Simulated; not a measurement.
Molecule: NO, net charge -1, triplet state. 
Geometry from a B3LYP-D3(BJ)/def2-TZVP optimisation:
```xyz
2

N      0.0000     0.0000    -0.6755
O      0.0000     0.0000     0.5911
```
Charge -1, spin multiplicity 3.

Basis-set convergence of Hartree-Fock and CCSD(T) correlation energies (hartree) with the program. Conventions: valence correlation only, UHF/UKS for unpaired electrons, spin-orbit terms neglected. No relativistic terms. This anion needs diffuse functions, which these sets lack.

```json
[
 {"basis": "def2-SVP", "functions": "28", "E(HF)": "-129.10757", "E(corr, CCSD(T))": "-0.32523"},
 {"basis": "def2-TZVPP", "functions": "62", "E(HF)": "-129.28309", "E(corr, CCSD(T))": "-0.42340"},
 {"basis": "def2-QZVPP", "functions": "114", "E(HF)": "[?]", "E(corr, CCSD(T))": "[?]"}
]
```

Complete the blanks.


- def2-QZVPP, E(HF): -129.29130
- def2-QZVPP, E(corr, CCSD(T)): -0.45635
